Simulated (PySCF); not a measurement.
Isomers of C3H9N. All species are isolated molecules in the gas phase. One relaxed conformer stands for each flexible species; it need not be the lowest. Strings in code marks are SMILES.

The T1 excitation (TDA) from two functionals at the same geometries (B3LYP-D3(BJ)/def2-TZVP), both in PySCF: PBE-D3(BJ)/def2-TZVP and B3LYP-D3(BJ)/def2-TZVP. B3LYP has the VWN-RPA correlation part, as in Gaussian. Excitations are Tamm–Dancoff values on a coarser integration grid. The basis has no diffuse functions, so Rydberg states are missing or too high.

```json
[
 {"species": "`CN(C)C`", "PBE-D3(BJ)/def2-TZVP (eV)": "5.06", "B3LYP-D3(BJ)/def2-TZVP (eV)": "5.61"},
 {"species": "`CCNC` (C–C–N–C torsion 64°)", "PBE-D3(BJ)/def2-TZVP (eV)": "5.09", "B3LYP-D3(BJ)/def2-TZVP (eV)": "5.57"},
 {"species": "`CCCN` (C–C–C–N torsion -63°, C–C–N–H torsion 62°)", "PBE-D3(BJ)/def2-TZVP (eV)": "5.37", "B3LYP-D3(BJ)/def2-TZVP (eV)": "5.82"},
 {"species": "`CC(C)N` (C–C–N–H torsion 62°)", "PBE-D3(BJ)/def2-TZVP (eV)": "5.40", "B3LYP-D3(BJ)/def2-TZVP (eV)": "5.87"}
]
```

Over these rows, drawn at random from the members with no instability flagged (it was tested for open shells, ions and some series alone), PBE minus B3LYP-D3(BJ): mean -0.49 eV, from -0.55 eV to -0.45 eV.
